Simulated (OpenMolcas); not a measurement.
**CH3FSi (SMILES F[C][SiH3]), step by step**

We compute a series of 11 runs (ROHF/ANO-RCC-MB, CASSCF(10,10)/ANO-RCC-VDZ, CASPT2(10,10)/ANO-RCC-VDZ, CASPT2[IPEA 0](10,10)/ANO-RCC-VDZ, CASPT2[IPEA 0.15](10,10)/ANO-RCC-VDZ, SC-NEVPT2(10,10)/ANO-RCC-VDZ, PC-NEVPT2(9,10)/ANO-RCC-VDZ, PC-NEVPT2(10,10)/ANO-RCC-VDZ) of CH3FSi. 

The calculation is run with OpenMolcas 26.06.

## (1) The system as given

CH3FSi: 6 atoms, total charge 0, spin state triplet. As SMILES, `F[C][SiH3]`. The coordinates come from a GFN2-xTB relaxation.

Bond lengths: F1–C2 1.318 Å, C2–Si3 1.844 Å, Si3–H4 1.469 Å, Si3–H5 1.456 Å, Si3–H6 1.470 Å. Angles: F1–C2–Si3 128.5°, C2–Si3–H4 110.9°, C2–Si3–H5 103.6°, C2–Si3–H6 110.8°, H4–Si3–H5 111.6°, H4–Si3–H6 108.3°, H5–Si3–H6 111.7°.

## (2) A single-point energy at ROHF/ANO-RCC-MB (DKH2) (run 1)

Input file step1.inp:

```
&GATEWAY
  COORD
  6
  bohr
  F      0.42346873    -3.72740919     2.24391749
  C      1.35459348    -2.00624664     0.70394188
  Si    -0.17547997     0.88495874    -0.49981366
  H     -2.44967087     0.26246406    -1.96641121
  H      1.76430500     2.03540511    -2.07627989
  H     -0.91719747     2.55082791     1.59462649
  BASIS
  ANO-RCC-MB
  GROUP
  NoSym

&SEWARD

&SCF
  UHF
  SPIN
  3
  PRORBITALS
  1 1

&RASSCF
  FILEORB
  $Project.UnaOrb
  SPIN
  3
  NACTEL
  2 0 0
  INACTIVE
  15
  RAS2
  2
  OUTORBITALS
  Canonical
  ORBLISTING
  Nothing
```

Launch:

```sh
$ export MOLCAS_MEM=1860
$ pymolcas step1.inp > step1.log
```

The log of the run:

```text
--- Start Module: gateway ---
[...]
--- Stop Module: gateway /rc=_RC_ALL_IS_WELL_ ---
[...]
      Basis functions           22
[...]
--- Start Module: scf ---
[...]
       Convergence after  15 Iterations
[...]
::    Total SCF energy                               -428.4373886665
[...]
      Total spin, S                                     1.0046465676
[...]
--- Stop Module: scf /rc=_RC_ALL_IS_WELL_ ---
--- Start Module: rasscf ---
[...]
      Number of active orbitals                  2
[...]
      Spin quantum number                      1.0
[...]
      Active orbitals                            2
[...]
      Number of CSFs                             1
[...]
      Number of root(s) required                 1
[...]
      Convergence after  7 iterations
[...]
      printout of CI-coefficients larger than  0.05 for root  1
      energy=    -428.434163
      conf/sym  11     Coeff  Weight
             1  uu   1.00000 1.00000
      Natural orbitals and occupation numbers for root  1
      sym 1:   1.000000   1.000000
      ************************************************************************************************************************
      *                                                    Final results                                                     *
[...]
::    RASSCF root number  1 Total energy:   -428.43416267
[...]
      Total electronic charge=   32.000000
      Total            charge=   -0.000000
[...]
      Dipole Moment (debye):
      Origin of the operator (angstrom)=    0.1517   -0.5569    0.2956
                   X=  3.8577E-02               Y=  1.4590E+00               Z= -9.6973E-01           Total=  1.7523E+00
      Quadrupole Moment (debye*angstrom):
[...]
--- Stop Module: rasscf /rc=_RC_ALL_IS_WELL_ ---
[...]
```

Run time: 4.2 s. Hardware: 1 thread of Intel Xeon Platinum 8488C (Sapphire Rapids), shared host; peak memory 0.37 GiB.

## (3) The vertical excitations at CASSCF(10,10)/ANO-RCC-VDZ (DKH2, 2 states averaged) (run 2)

Input file step2.input:

```
* CH3FSi CASSCF
>>> EXPORT MOLCAS_PRINT=2

&GATEWAY
 COORD
 6
 bohr
 F      0.42346873    -3.72740919     2.24391749
 C      1.35459348    -2.00624664     0.70394188
 Si    -0.17547997     0.88495874    -0.49981366
 H     -2.44967087     0.26246406    -1.96641121
 H      1.76430500     2.03540511    -2.07627989
 H     -0.91719747     2.55082791     1.59462649
 BASIS = ANO-RCC-MB
 GROUP = NoSym

&SEWARD

&RASSCF
 FILEORB = $CurrDir/step1.RasOrb
 SPIN = 3
 NACTEL = 10 0 0
 INACTIVE = 11
 RAS2 = 10
 CIROOT = 2 2 1
 ORBLISTING = Nothing
>>> COPY $Project.RunFile RUNFIL1
>>> COPY $Project.RasOrb INPORB

&GATEWAY
 COORD
 6
 bohr
 F      0.42346873    -3.72740919     2.24391749
 C      1.35459348    -2.00624664     0.70394188
 Si    -0.17547997     0.88495874    -0.49981366
 H     -2.44967087     0.26246406    -1.96641121
 H      1.76430500     2.03540511    -2.07627989
 H     -0.91719747     2.55082791     1.59462649
 BASIS = ANO-RCC-VDZ
 GROUP = NoSym

&SEWARD
>>> COPY $Project.RunFile RUNFIL2

&EXPBAS

&RASSCF
 FILEORB = $Project.ExpOrb
 SPIN = 3
 NACTEL = 10 0 0
 INACTIVE = 11
 RAS2 = 10
 CIROOT = 2 2 1
 ORBLISTING = Nothing
 ORBAPPEAR = Compact
```

Launch:

```sh
$ export MOLCAS_MEM=1860
$ pymolcas step2.input > step2.log
```

The log of the run:

```text
--- Start Module: gateway ---
[...]
      Basis functions           22
[...]
      Number of active orbitals                 10
[...]
      Spin quantum number                      1.0
[...]
      Active orbitals                           10
[...]
      Number of CSFs                         29700
[...]
      Number of root(s) required                 2
[...]
      Convergence after 50 iterations
[...]
      printout of CI-coefficients larger than  0.05 for root  1
      energy=    -428.495678
      conf/sym  1111111111     Coeff  Weight
             1  2222uu0000  -0.97047 0.94181
            16  2u222u0000  -0.08601 0.00740
           672  2220uu0002   0.06787 0.00461
           977  2022uu2000   0.05756 0.00331
[...]
      Natural orbitals and occupation numbers for root  1
      sym 1:   1.992831   1.969382   1.979359   1.975438   0.998895   1.005266   0.030292   0.020307   0.002688   0.025541
      Natural orbitals and occupation numbers for root  2
      sym 1:   1.961907   1.921331   1.978273   1.970481   1.002427   0.150151   0.948635   0.037940   0.002899   0.025956
      ************************************************************************************************************************
      *                                                    Final results                                                     *
[...]
::    RASSCF root number  1 Total energy:   -428.49567823
::    RASSCF root number  2 Total energy:   -428.22898909
[...]
      Basis functions           37
[...]
--- Start Module: expbas ---
[...]
      Convergence after 35 iterations
[...]
      Natural orbitals and occupation numbers for root  1
      sym 1:   1.982194   1.969799   1.986715   1.976453   0.999929   1.004077   0.011953   0.032088   0.013313   0.023479
      Natural orbitals and occupation numbers for root  2
      sym 1:   1.968287   1.943825   1.973022   1.963642   1.001516   0.101751   0.975679   0.035511   0.009768   0.027001
      ************************************************************************************************************************
      *                                                    Final results                                                     *
[...]
::    RASSCF root number  1 Total energy:   -428.61609692
::    RASSCF root number  2 Total energy:   -428.38198129
[...]
      Total electronic charge=   32.000000
      Total            charge=   -0.000000
[...]
      Dipole Moment (debye):
      Origin of the operator (angstrom)=    0.1517   -0.5569    0.2956
                   X=  1.2193E+00               Y= -3.3857E+00               Z=  1.2345E+00           Total=  3.8044E+00
      Quadrupole Moment (debye*angstrom):
[...]
```

Run time: 50 s. Hardware: 1 thread of Intel Xeon Platinum 8488C (Sapphire Rapids), shared host; peak memory 0.41 GiB.

Run 3 isn't shown in full; the table further down has it.

## (4) The excited states at CASPT2(10,10)/ANO-RCC-VDZ (DKH2, ipea shift 0.25 Eh, pt2 variant SS, 2 states averaged) (run 4)

Input file step4.input:

```
&GATEWAY
Coord
6
bohr
F      0.42346873    -3.72740919     2.24391749
C      1.35459348    -2.00624664     0.70394188
Si    -0.17547997     0.88495874    -0.49981366
H     -2.44967087     0.26246406    -1.96641121
H      1.76430500     2.03540511    -2.07627989
H     -0.91719747     2.55082791     1.59462649
Basis=ANO-RCC-VDZ
Group=NoSym
&SEWARD
&RASSCF
FileOrb=$CurrDir/step2.RasOrb
Spin=3
Nactel=10 0 0
Inactive=11
Ras2=10
CIRoot=2 2 1
OrbListing=Nothing
OrbAppear=Compact
&CASPT2
Multistate=all
NoMultistate
IPEA=0.25
Imaginary=0.2
&RASSI
NrOfJobIphs=1 all
IphNames
JOBMIX
EJob
```

Launch:

```sh
$ export MOLCAS_MEM=1860
$ pymolcas step4.input > step4.log
```

The log of the run:

```text
--- Start Module: gateway ---
[...]
--- Stop Module: gateway /rc=_RC_ALL_IS_WELL_ ---
[...]
      Basis functions           37
[...]
      Number of active orbitals                 10
[...]
      Spin quantum number                      1.0
[...]
      Active orbitals                           10
[...]
      Number of CSFs                         29700
[...]
      Number of root(s) required                 2
[...]
      Convergence after  7 iterations
[...]
      printout of CI-coefficients larger than  0.05 for root  1
      energy=    -428.616099
      conf/sym  1111111111     Coeff  Weight
             1  2222uu0000   0.96983 0.94057
            16  2u222u0000   0.07159 0.00513
           228  2u22uud000  -0.06021 0.00362
[...]
      Natural orbitals and occupation numbers for root  1
      sym 1:   1.982194   1.969799   1.986713   1.976454   0.999929   1.004077   0.011954   0.032089   0.013313   0.023479
      Natural orbitals and occupation numbers for root  2
      sym 1:   1.968287   1.943815   1.973022   1.963641   1.001516   0.101771   0.975668   0.035511   0.009769   0.027001
      ************************************************************************************************************************
      *                                                    Final results                                                     *
[...]
::    RASSCF root number  1 Total energy:   -428.61609904
::    RASSCF root number  2 Total energy:   -428.38197917
[...]
      Total electronic charge=   32.000000
      Total            charge=   -0.000000
[...]
      Dipole Moment (debye):
      Origin of the operator (angstrom)=    0.1517   -0.5569    0.2956
                   X=  1.2190E+00               Y= -3.3856E+00               Z=  1.2345E+00           Total=  3.8042E+00
      Quadrupole Moment (debye*angstrom):
[...]
--- Start Module: caspt2 ---
[...]
::    CASPT2 Root  1     Total energy:   -428.76837489
::    CASPT2 Root  2     Total energy:   -428.53669864
[...]
--- Stop Module: caspt2 /rc=_RC_ALL_IS_WELL_ ---
[...]
--- Start Module: rassi ---
[...]
::    RASSI State    1     Total energy:    -428.76837489430784
::    RASSI State    2     Total energy:    -428.53669863811558
[...]
  SPIN-FREE ENERGIES:
  (Shifted by EMIN (a.u.) =       -428.7683748943)
 SF State       Relative EMIN(au)   Rel lowest level(eV)    D:o, cm**(-1)
     1             0.0000000000        0.0000000000              0.0000
     2             0.2316762562        6.3042320913          50847.0609
[...]
--- Stop Module: rassi /rc=_RC_ALL_IS_WELL_ ---
[...]
```

Wall time 22 s (1 thread of Intel Xeon Platinum 8488C (Sapphire Rapids), shared host); peak memory 0.41 GiB.


## (5) Energy and gradient at CASPT2[IPEA 0](10,10)/ANO-RCC-VDZ (DKH2, RICD fitting, ipea shift 0 Eh, pt2 variant XMS, 2 states averaged, root 1) (run 11)

Input file step11.inp:

```
&GATEWAY
  Coord
  6
  bohr
  F      0.42346873    -3.72740919     2.24391749
  C      1.35459348    -2.00624664     0.70394188
  Si    -0.17547997     0.88495874    -0.49981366
  H     -2.44967087     0.26246406    -1.96641121
  H      1.76430500     2.03540511    -2.07627989
  H     -0.91719747     2.55082791     1.59462649
  Basis=ANO-RCC-VDZ
  Group=NoSym
  RICD

&SEWARD

&RASSCF
  FileOrb=$CurrDir/step2.RasOrb
  Spin=3
  Nactel=10 0 0
  Inactive=11
  Ras2=10
  CIRoot=2 2 1
  RlxRoot=1
  OrbListing=Nothing
  OrbAppear=Compact

&CASPT2
  XMultistate=all
  IPEA=0
  Imaginary=0.2
  Grdt
  RlxRoot=1

&ALASKA
```

Launch:

```sh
$ export MOLCAS_MEM=1860
$ pymolcas step11.inp > step11.log
```

The log of the run:

```text
--- Start Module: gateway ---
[...]
--- Stop Module: gateway /rc=_RC_ALL_IS_WELL_ ---
[...]
      Basis functions           37
[...]
      Number of active orbitals                 10
[...]
      Spin quantum number                      1.0
[...]
      Active orbitals                           10
[...]
      Number of CSFs                         29700
[...]
      Number of root(s) required                 2
[...]
      Convergence after 17 iterations
[...]
      printout of CI-coefficients larger than  0.05 for root  1
      energy=    -428.615160
      conf/sym  1111111111     Coeff  Weight
             1  2222uu0000  -0.96991 0.94072
            16  2u222u0000  -0.07071 0.00500
           228  2u22uud000   0.05990 0.00359
[...]
      Natural orbitals and occupation numbers for root  1
      sym 1:   1.982218   1.969823   1.986922   1.976431   0.999956   1.004088   0.011743   0.032031   0.013308   0.023479
      Natural orbitals and occupation numbers for root  2
      sym 1:   1.968228   1.944707   1.973003   1.963635   1.001494   0.100333   0.976418   0.035529   0.009708   0.026945
      ************************************************************************************************************************
      *                                                    Final results                                                     *
[...]
::    RASSCF root number  1 Total energy:   -428.61516006
::    RASSCF root number  2 Total energy:   -428.38028444
[...]
      Total energy:            -428.5421297392
[...]
      Reference weight:           0.92938
[...]
::    XMS-CASPT2 Root  1     Total energy:   -428.77213329
::    XMS-CASPT2 Root  2     Total energy:   -428.54212633
[...]
      Total electronic charge=   32.000000
      Total            charge=   -0.000000
[...]
--- Start Module: mclr ---
[...]
      Dipole Moment (debye):
      Origin of the operator (angstrom)=    0.1517   -0.5569    0.2956
                   X= -4.0622E-01               Y=  1.7635E+00               Z= -1.0164E+00           Total=  2.0756E+00
      Quadrupole Moment (debye*angstrom):
[...]
--- Stop Module: mclr /rc=_RC_ALL_IS_WELL_ ---
[...]
--- Start Module: alaska ---
[...]
--- Stop Module: alaska /rc=_RC_ALL_IS_WELL_ ---
[...]
```

It took 1.9 min on 1 thread of Intel Xeon Platinum 8488C (Sapphire Rapids), shared host; peak memory 0.13 GiB.

## (6) The series

```
run                                                                                                                      level        task      active rule     partner  energy (Eh)  dipole moment (D) of the reference  wall time
  1                                                                                                     ROHF/ANO-RCC-MB (DKH2)      energy                –        base  -428.434163                                1.75      4.2 s
  2                                                                        CASSCF(10,10)/ANO-RCC-VDZ (DKH2, 2 states averaged)     excited  frontier window        base            –                                   –       50 s
  3                                                                                           CASSCF(10,10)/ANO-RCC-VDZ (DKH2)    optimise  frontier window        base            –                                   –      2 min
  4                                    CASPT2(10,10)/ANO-RCC-VDZ (DKH2, ipea shift 0.25 Eh, pt2 variant SS, 2 states averaged)     excited  frontier window        base            –                                   –       22 s
  5       CASPT2[IPEA 0](10,10)/ANO-RCC-VDZ (DKH2, casscf thresholds set, ipea shift 0 Eh, pt2 variant XDW, 2 states averaged)     excited  frontier window        base            –                                   –       27 s
  6                                               CASSCF(10,10)/ANO-RCC-VDZ (DKH2, 2 states averaged, root 1, time step au 10)          md  frontier window        base            –                                   –    6.9 min
  7  CASPT2[IPEA 0.15](10,10)/ANO-RCC-VDZ (DKH2, ipea shift 0.15 Eh, pt2 variant SS, 2 states averaged, second multiplicity 5)  spin-orbit  frontier window        base            –                                   –       94 s
  8                                                                 SC-NEVPT2(10,10)/ANO-RCC-VDZ (DKH2, pt2 variant SC-NEVPT2)      energy  frontier window  other spin            –                                   –       23 s
  9                                                                  PC-NEVPT2(9,10)/ANO-RCC-VDZ (DKH2, pt2 variant PC-NEVPT2)      energy  frontier window      cation            –                                   –       20 s
 10                                           PC-NEVPT2(10,10)/ANO-RCC-VDZ (DKH2, pt2 variant QD-PC-NEVPT2, 2 states averaged)     excited  frontier window        base            –                                   –       38 s
 11        CASPT2[IPEA 0](10,10)/ANO-RCC-VDZ (DKH2, RICD fitting, ipea shift 0 Eh, pt2 variant XMS, 2 states averaged, root 1)    gradient  frontier window        base            –                                   –    1.9 min
```

## (7) Summary of results

| quantity | value |
| --- | --- |
| run 1, ROHF/ANO-RCC-MB: total energy | -428.43416 Eh |
| run 1, ROHF/ANO-RCC-MB: dipole moment | 1.75 D |

In run 1 the basis is minimal, so the values are rough. All runs together took 15 min, the longest 6.9 min. 10 of the 11 runs ended normally but are set aside, since settings or state are in doubt.
